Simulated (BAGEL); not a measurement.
# One shape, several levels: Li2H2 ((LiH)2 ring)

Aim: a comparison of 5 runs (UHF/3-21G, ROHF/6-31G*, UHF/6-31G*, ROHF/cc-pVTZ, FCI/STO-3G) of Li2H2 ((LiH)2 ring). 

Program for the calculation: BAGEL 1.2.2.

**1. The molecule**

Li2H2: 4 atoms, total charge 0, spin state triplet. The shape comes from GFN2-xTB, which is rough for such elements, and wasn't checked as a minimum. That shape belongs to the parent species and isn't relaxed for this state.

Bond lengths: Li1–H2 1.684 Å, H2–Li3 1.685 Å, Li1–H4 1.686 Å, Li3–H4 1.684 Å. Angles: Li1–H2–Li3 81.5°, Li1–H4–Li3 81.5°, H2–Li1–H4 98.5°, H2–Li3–H4 98.5°.

**2. The energy at UHF/3-21G (density fitting with qzvpp-jkfit) (run 1)**

File input.json:

```json
{ "bagel" : [

{
  "title" : "molecule",
  "basis" : "3-21g",
  "df_basis" : "qzvpp-jkfit",
  "angstrom" : "true",
  "geometry" : [
    { "atom" : "Li", "xyz" : [    0.748450,    0.467780,   -0.657020 ] },
    { "atom" : "H", "xyz" : [   -0.711410,    1.057560,   -0.059410 ] },
    { "atom" : "Li", "xyz" : [   -0.748660,   -0.467860,    0.656490 ] },
    { "atom" : "H", "xyz" : [    0.711620,   -1.057470,    0.059940 ] }
  ]
},
{ "title" : "uhf", "nopen" : 2 },
{ "title" : "print", "file" : "orbitals.molden", "orbitals" : "true" }

]}
```

Started as:

```bash
$ BAGEL_NUM_THREADS=1 BAGEL input.json > input.out
```

What it wrote:

```text
* using 1 threads per process

  ===============================================================
  ===============================================================

  *** Geometry ***

  { "atom" : "Li", "xyz" : [      1.414366,      0.883976,     -1.241588 ] },
  { "atom" : "H", "xyz" : [     -1.344370,      1.998499,     -0.112269 ] },
  { "atom" : "Li", "xyz" : [     -1.414762,     -0.884127,      1.240586 ] },
  { "atom" : "H", "xyz" : [      1.344767,     -1.998329,      0.113270 ] },

  Number of auxiliary basis functions:      138

  Since a DF basis is specified, we compute 2- and 3-index integrals:
    o Being stored without compression. Storage requirement is 0.001 GB

  Number of basis functions:       22
  Number of electrons      :        8

    * METHOD: MOLECULE                             0.02

  *** Open-shell HF ***

  === Nuclear Repulsion ===
     6.1407031289

      * DIIS with orbital gradients will be used.

  === UHF iteration (3-21g) ===
      0        -15.74570307          0.00729975           0.00
      1        -15.75857895          0.00323997           0.00
      2        -15.76185960          0.00165120           0.00
      3        -15.76320727          0.00030617           0.00
      4        -15.76324420          0.00004067           0.00
      5        -15.76324456          0.00001496           0.00
      6        -15.76324466          0.00001350           0.00
      7        -15.76324467          0.00001367           0.00
      8        -15.76324442          0.00000679           0.00
      9        -15.76324443          0.00000701           0.00
     10        -15.76324441          0.00000645           0.00
     11        -15.76324436          0.00000205           0.00
     12        -15.76324436          0.00000086           0.00
     13        -15.76324436          0.00000085           0.00
     14        -15.76324436          0.00000086           0.00
     15        -15.76324436          0.00000079           0.00
     16        -15.76324436          0.00000074           0.00
     17        -15.76324436          0.00000073           0.00
     18        -15.76324436          0.00000074           0.00
     19        -15.76324436          0.00000066           0.00
     20        -15.76324436          0.00000026           0.00
     21        -15.76324436          0.00000013           0.00
     22        -15.76324436          0.00000013           0.00
     23        -15.76324436          0.00000013           0.00
     24        -15.76324436          0.00000013           0.00
     25        -15.76324436          0.00000013           0.00
     26        -15.76324436          0.00000012           0.00
     27        -15.76324436          0.00000010           0.00
     28        -15.76324436          0.00000011           0.00
     29        -15.76324436          0.00000010           0.00
     30        -15.76324436          0.00000006           0.00
     31        -15.76324436          0.00000006           0.00
     32        -15.76324436          0.00000006           0.00
     33        -15.76324436          0.00000006           0.00
     34        -15.76324436          0.00000006           0.00
     35        -15.76324436          0.00000006           0.00
     36        -15.76324436          0.00000006           0.00
     37        -15.76324436          0.00000002           0.00
     38        -15.76324436          0.00000002           0.00
     39        -15.76324436          0.00000001           0.00
    * SCF iteration converged.

    * S^2 (UHF) is 2.0624

    * Permanent dipole moment:
           (    0.003798,     0.003156,     0.010116) a.u.

    * METHOD: UHF                                  0.06

    * METHOD: PRINT                                0.00

  ===============================================================
```

Run time: 0.2 s. Hardware: 1 thread of Arm Neoverse V2, shared host.

**3. The energy at ROHF/6-31G(d) (density fitting with qzvpp-jkfit, spherical functions) (run 2)**

File hf.json:

```json
{ "bagel": [

{
  "title": "molecule",
  "basis": "6-31gs.json",
  "df_basis": "qzvpp-jkfit",
  "angstrom": true,
  "geometry": [
    { "atom": "Li", "xyz": [       0.748450,       0.467780,      -0.657020 ] },
    { "atom": "H", "xyz": [      -0.711410,       1.057560,      -0.059410 ] },
    { "atom": "Li", "xyz": [      -0.748660,      -0.467860,       0.656490 ] },
    { "atom": "H", "xyz": [       0.711620,      -1.057470,       0.059940 ] }
  ]
},

{
  "title": "rohf",
  "nopen": 2
},

{
  "title": "print",
  "file": "orbitals.molden",
  "orbitals": true
}

]}
```

The basis set 6-31G* is read from a file made from the Basis Set Exchange's data (not shown).

Started as:

```bash
$ BAGEL_NUM_THREADS=1 BAGEL hf.json > hf.out
```

What it wrote:

```text
* using 1 threads per process

  ===============================================================
  ===============================================================

  *** Geometry ***

  { "atom" : "Li", "xyz" : [      1.414366,      0.883976,     -1.241588 ] },
  { "atom" : "H", "xyz" : [     -1.344370,      1.998499,     -0.112269 ] },
  { "atom" : "Li", "xyz" : [     -1.414762,     -0.884127,      1.240586 ] },
  { "atom" : "H", "xyz" : [      1.344767,     -1.998329,      0.113270 ] },

  Number of auxiliary basis functions:      138

  Since a DF basis is specified, we compute 2- and 3-index integrals:
    o Being stored without compression. Storage requirement is 0.001 GB

  Number of basis functions:       32
  Number of electrons      :        8

    * METHOD: MOLECULE                             0.02

  *** Open-shell HF ***

  === Nuclear Repulsion ===
     6.1407031289

      * DIIS with orbital gradients will be used.

  === ROHF iteration (6-31gs.json) ===
      0        -15.84384409          0.00768698           0.00
      1        -15.84884273          0.00216635           0.00
      2        -15.84951373          0.00086338           0.00
      3        -15.84976994          0.00034186           0.00
      4        -15.84978643          0.00012712           0.00
      5        -15.84974198          0.00004792           0.00
      6        -15.84972599          0.00002133           0.00
      7        -15.84972484          0.00002313           0.00
      8        -15.84972476          0.00001641           0.00
      9        -15.84972464          0.00001052           0.00
     10        -15.84972465          0.00001035           0.00
     11        -15.84972469          0.00001035           0.00
     12        -15.84972469          0.00000940           0.00
     13        -15.84972466          0.00000704           0.00
     14        -15.84972448          0.00000692           0.00
     15        -15.84972452          0.00000679           0.00
[... 32 lines of this table left out ...]
     48        -15.84972446          0.00000003           0.00
     49        -15.84972446          0.00000002           0.00
     50        -15.84972446          0.00000001           0.00
     51        -15.84972446          0.00000001           0.00
     52        -15.84972446          0.00000001           0.00
     53        -15.84972446          0.00000001           0.00
     54        -15.84972446          0.00000001           0.00
     55        -15.84972446          0.00000001           0.00
    * SCF iteration converged.

    * S^2 (ROHF) is 2.0000

    * Permanent dipole moment:
           (    0.002525,     0.002217,     0.008127) a.u.

    * METHOD: ROHF                                 0.11

    * METHOD: PRINT                                0.00

  ===============================================================
```

Run time: 0.24 s. Hardware: 1 thread of Arm Neoverse V2, shared host.

Runs 3 to 4 aren't shown in full; the table further down has their settings and results.

**4. The energy at FCI/STO-3G (density fitting with qzvpp-jkfit) (run 5)**

File job.json:

```json
{ "bagel" : [

{
  "title" : "molecule",
  "basis" : "sto-3g",
  "df_basis" : "qzvpp-jkfit",
  "angstrom" : "true",
  "geometry" : [
    { "atom" : "Li", "xyz" : [       0.748450,       0.467780,      -0.657020 ] },
    { "atom" : "H", "xyz" : [      -0.711410,       1.057560,      -0.059410 ] },
    { "atom" : "Li", "xyz" : [      -0.748660,      -0.467860,       0.656490 ] },
    { "atom" : "H", "xyz" : [       0.711620,      -1.057470,       0.059940 ] }
  ]
},

{
  "title" : "hf"
},

{
  "title" : "fci",
  "nstate" : 1,
  "nspin" : 2
}

]}
```

Started as:

```bash
$ BAGEL_NUM_THREADS=1 BAGEL job.json > job.out
```

What it wrote:

```text
* using 1 threads per process

  ===============================================================
  ===============================================================

  *** Geometry ***

  { "atom" : "Li", "xyz" : [      1.414366,      0.883976,     -1.241588 ] },
  { "atom" : "H", "xyz" : [     -1.344370,      1.998499,     -0.112269 ] },
  { "atom" : "Li", "xyz" : [     -1.414762,     -0.884127,      1.240586 ] },
  { "atom" : "H", "xyz" : [      1.344767,     -1.998329,      0.113270 ] },

  Number of auxiliary basis functions:      138

  Since a DF basis is specified, we compute 2- and 3-index integrals:
    o Being stored without compression. Storage requirement is 0.000 GB

  Number of basis functions:       12
  Number of electrons      :        8

    * METHOD: MOLECULE                             0.01

  *** RHF ***

  === Nuclear Repulsion ===
     6.1407031289

      * DIIS with orbital gradients will be used.

  === RHF iteration (sto-3g) ===
      0        -15.78282520          0.01448279           0.00
      1        -15.79573954          0.00418078           0.00
      2        -15.79681510          0.00088050           0.00
      3        -15.79686010          0.00004998           0.00
      4        -15.79686025          0.00000138           0.00
      5        -15.79686025          0.00000013           0.00
      6        -15.79686025          0.00000001           0.00
      7        -15.79686025          0.00000001           0.00
    * SCF iteration converged.

    * Permanent dipole moment:
           (    0.000281,     0.000160,     0.001090) a.u.

    * METHOD: HF                                   0.02

  ---------------------------
        FCI calculation
  ---------------------------

  Performs exactly the same way as Knowles & Handy 1984 CPL

  o alpha-beta strings
      length:          1012
  o size of the space
      determinant space:  174240
      spin-adapted space: 113256

  o single displacement lists (alpha)
      length:         31680
  o single displacement lists (beta)
      length:          6600
 Constructing space of all determinants that can formed by removing 1 electron from 5 alpha and 3 beta electrons.

 Space is made up of 4 determinants.
  o forming links

     guess   0:   closed 111.........         open ...1.1......

  === FCI iteration ===

      0  0       -15.60681183     5.31e-04      0.15
      1  0       -15.66221446     1.59e-04      0.15
      2  0       -15.66530178     3.72e-05      0.15
      3  0       -15.66549403     1.28e-05      0.15
      4  0       -15.66552589     5.85e-06      0.15
      5  0       -15.66553176     2.62e-06      0.15
      6  0       -15.66553308     1.20e-06      0.15
      7  0       -15.66553368     1.37e-06      0.15
      8  0       -15.66553422     1.06e-06      0.15
      9  0       -15.66553443     4.67e-07      0.15
     10  0       -15.66553446     1.42e-07      0.15
     11  0       -15.66553447     3.98e-08      0.15
     12  0       -15.66553447     1.41e-08      0.15
     13  0       -15.66553447     5.27e-09      0.15
     14  0       -15.66553447     1.70e-09      0.15
     15  0       -15.66553447     4.89e-10      0.16
     16  0       -15.66553447     2.12e-10      0.16
     17  0 *     -15.66553447     7.68e-11      0.14

     * ci vector, state   0, <S^2> = 2.0000
       222a.a......    -0.9590408555
       22ab.a.....a    -0.1389416911
       222..a...a..     0.1151954228
       22.2.a...a..     0.0941818079
       22ba.a.....a    -0.0698156228
       22ab.aa.....     0.0635027567
       22.a.a.....2     0.0607691186
       22aa.b.....a    -0.0569560317
       22a..a...b.a    -0.0540653334

    * METHOD: FCI                                  2.79

  ===============================================================
```

It took 3 s on 1 thread of Arm Neoverse V2, shared host; peak memory 0.18 GiB.

**5. The series**

```csv
run,level,start charge,start multiplicity,energy (Eh),dipole moment (D),⟨S²⟩,wall time
1,UHF/3-21G (density fitting with qzvpp-jkfit),–,–,-15.763244,0.03,2.062,0.2 s
2,"ROHF/6-31G* (density fitting with qzvpp-jkfit, spherical functions)",–,–,-15.849724,0.02,2.000,0.24 s
3,"UHF/6-31G* (density fitting with qzvpp-jkfit, spherical functions)",–,–,-15.861712,0.02,2.057,0.24 s
4,ROHF/cc-pVTZ (density fitting with qzvpp-jkfit),–,–,-15.876061,0.02,2.000,0.56 s
5,FCI/STO-3G (density fitting with qzvpp-jkfit),0,1,-15.665534,–,–,3 s
```

**6. Summary of results**

```
           quantity         value
run 5: total energy  -15.66553 Eh
```

In words: In run 5 the basis is minimal, so the values are rough. All runs together took 4.2 s, the longest 3 s.
